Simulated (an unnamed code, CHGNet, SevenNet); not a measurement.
# SrMoO4 (I4₁/a, No. 88): properties by level of theory

| level (code) | equilibrium lattice constant a (Å) | lattice parameter c (Å) |
|---|---|---|
| CHGNet-r²SCAN | 5.418 | 11.930 |
| SevenNet-l3i5 | 5.487 | 12.194 |
| PBEsol (unnamed code) | 5.382 | 11.903 |
| r²SCAN (unnamed code) | 5.411 | 11.986 |

The unnamed code's density-functional and Hartree–Fock values are scalar-relativistic unless marked +SOC, with PAW data made under PBE.

Computed values are for the static lattice.

The unnamed code is a first-principles code.
